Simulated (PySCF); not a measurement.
LiH, SMILES [LiH]. Atoms are numbered in the order given.

```xyz
2

Li     0.0000     0.0000    -0.3991
H      0.0000     0.0000     1.1972
```

Coordinates come from a PBE0-D3(BJ)/def2-TZVPD optimisation.

All values below come from PBE/def2-TZVPD (PySCF).

Mulliken values depend strongly on the basis, most of all with diffuse functions as here. ESP charges are fitted to the potential on shells at 1.4 to 2.0 van der Waals radii. Atomic charges (e):

| atom | Mulliken | meta-Löwdin | ESP fit | IAO |
|---|---|---|---|---|
| Li1 | 0.51 | 0.47 | 0.63 | ___ |
| H2 | -0.51 | -0.47 | -0.63 | ___ |

Task: What belongs in the gaps? (Estimate from the structure and the level; the computed values follow.)

Result: 
- Li1, IAO: 0.53
- H2, IAO: -0.53
